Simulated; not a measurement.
**HBSi, singlet along the scale of all distances**

Starting geometry (PBE0/def2-TZVP stationary point for this spin, not checked as a minimum):

```yaml
atoms:
  - { symbol: Si, position_ang: [0.0000, 0.0000, 1.6588] }
  - { symbol: B, position_ang: [0.0000, 0.0000, -0.2364] }
  - { symbol: H, position_ang: [0.0000, 0.0000, -1.4224] }
```

From there all distances are scaled together; atoms are numbered as listed. Energies are in kcal/mol, counted from the starting geometry at the same level.

Basis 6-31G. Correlated methods freeze the noble-gas cores. R marks a restricted (for open shells ROHF) determinant.

The determinant fills πx and πy unequally, so it is a mixture of Σ and Δ, which weighs on every level built on one determinant. A value is left out where its run failed or describes another state than the reference as far as symmetry and spin tell, or, spin-broken singlets apart, can't be checked.

Full CI is exact within this basis and frozen core; it isn't the basis-set limit.

```json
{"scale of all distances": "0.891", "full CI": "27.6", "error RMP2": "-1.4", "error CISD": "-1.1", "error RCCSD": "-0.4", "error BCCD(T)": "-0.1", "error CISDTQ": "-0.2", "error RCCSDTQ": "0.0*"}
{"scale of all distances": "1.000", "full CI": "0.0", "error RMP2": "0.0", "error CISD": "0.0", "error RCCSD": "0.0", "error BCCD(T)": "0.0", "error CISDTQ": "0.0", "error RCCSDTQ": "0.0*"}
{"scale of all distances": "1.133", "full CI": "6.9", "error RMP2": "3.0", "error CISD": "2.2", "error RCCSD": "0.9", "error BCCD(T)": "0.1", "error CISDTQ": "0.3", "error RCCSDTQ": "0.0*"}
{"scale of all distances": "1.292", "full CI": "35.6", "error RMP2": "11.1", "error CISD": "6.3", "error RCCSD": "2.9", "error BCCD(T)": "0.7", "error CISDTQ": "0.9", "error RCCSDTQ": "0.1*"}
{"scale of all distances": "1.523", "full CI": "79.3", "error RMP2": "20.1", "error CISD": "9.4", "error RCCSD": "4.6*", "error BCCD(T)": "3.3*", "error CISDTQ": "1.7", "error RCCSDTQ": "0.1*"}
{"scale of all distances": "1.772", "full CI": "110.8", "error RMP2": "19.6", "error CISD": "7.6", "error RCCSD": "2.6*", "error BCCD(T)": "2.5*", "error CISDTQ": "2.4", "error RCCSDTQ": "0.3*"}
{"scale of all distances": "1.970", "full CI": "124.4", "error RMP2": "23.2", "error CISD": "9.0", "error RCCSD": "2.1", "error BCCD(T)": "2.1", "error CISDTQ": "3.5", "error RCCSDTQ": "0.8*"}
{"scale of all distances": "2.441", "full CI": "–", "error RMP2": "–", "error CISD": "–", "error RCCSD": "–", "error BCCD(T)": "–", "error CISDTQ": "–", "error RCCSDTQ": "–"}
```

An asterisk marks runs whose energy the program itself flagged as in doubt.

Errors are those of relative energies. In total energy the starting point itself misses full CI by: RMP2 21.8, CISD 9.4, RCCSD 4.6, BCCD(T) 2.5, CISDTQ 1.0, RCCSDTQ 0.1 kcal/mol.

Spread of the error over the points with a reference, to 1.970 (largest less smallest): RCCSDTQ 0.8, BCCD(T) 3.4, CISDTQ 3.7, RCCSD 5.0, CISD 10.5, RMP2 24.6 kcal/mol.

Going outwards, the relative energy of RMP2 first misses by more than 1.0 kcal/mol at 1.133.

Going outwards, the relative energy of CISD first misses by more than 1.0 kcal/mol at 1.133.

CISD is cut at a fixed excitation level from one determinant, and lies 9.0 kcal/mol too high at 1.970. CISDTQ is cut at a fixed excitation level from one determinant, and lies 3.5 kcal/mol too high at 1.970.

Timing: 192 timed runs behind this (inputs of 3 atoms; 5 unconverged or failed) lasted 1.2 s to 13 min of wall time each (median 13 s), on one thread of Intel Xeon at 2.5 GHz. Among them: BCCD(T)/6-31G (8 runs), 1.8 to 13 s each; PBE0/6-31G (16 runs), 1.2 to 34 s each; CCSDT(Q)/6-31G (14 runs), 3.4 to 68 s each; PBE/6-31G (8 runs), 8 to 34 s each; CCSD(T)/6-31G (16 runs), 2.5 to 51 s each; CCSDTQ/6-31G (14 runs), 21 s to 4.8 min each. Launch command: `dft run in.yaml --threads 1 --pin off --events-out ev --progress --plain --max-ram 2393MiB`. Each time covers all that its run computed. The hosts were shared, so the times are rough. The program was a development build.
